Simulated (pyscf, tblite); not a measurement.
# Routes from HF + F–Ge:–F [singlet]

Candidate steps break at most two bonds and form at most two. Each was searched with GFN2-xTB (tblite) first. Single points on ωB97X-D3(BJ)/def2-SVP structures (PySCF, gas phase). MP2 and CC: frozen core, UHF for open shells. ΔMP2 is the change of the MP2 total energy from the triple- to the quadruple-zeta basis. Energies: CCSD(T)/def2-TZVPP + ΔMP2(QZVPP), kJ/mol, from the separated reactants, singlet surface.

| products | type | ΔE‡ | ΔE | ΔG‡ 298 K | ΔG‡ 900 K | ν‡ (cm⁻¹) |
|---|---|---|---|---|---|---|
| F–Ge:–F [singlet] + HF | four-centre exchange | 4.0 | 0.0 | 42.1 | 129.6 | 468i |
| F–GeH(F)–F | insertion | 156.6 | -101.7 | 188.7 | 270.1 | 1422i |

Row 1: On the reactant side the descent ends in a bound adduct, 33.9 kJ/mol under the separated species and 26.4 kJ/mol under the saddle at ωB97X-D3(BJ)/def2-TZVP. On the product side the descent ends in a bound adduct, 33.8 kJ/mol under the separated species and 26.3 kJ/mol under the saddle at ωB97X-D3(BJ)/def2-TZVP. 

Candidates for which no direct saddle was found, with how the search ended (this doesn't prove that none exists):
- F–F + F–GeH:: products over 85 kcal/mol up at GFN2-xTB; not searched further

Plain bond fissions and candidates not yet searched are not listed, and one of them may be faster. Each barrier is that of the saddle found; lower ones may exist. The CCSD(T) − MP2 part came from the unnamed code, without density fitting, on the same reference. The frozen core leaves the outer d or s,p core shells of the metals and heavy elements correlated in the MP2 and CC values, and def2-TZVPP describes them poorly, which can shift differences by a few kcal/mol. Elements up to Kr have no core potential and no relativistic terms here.
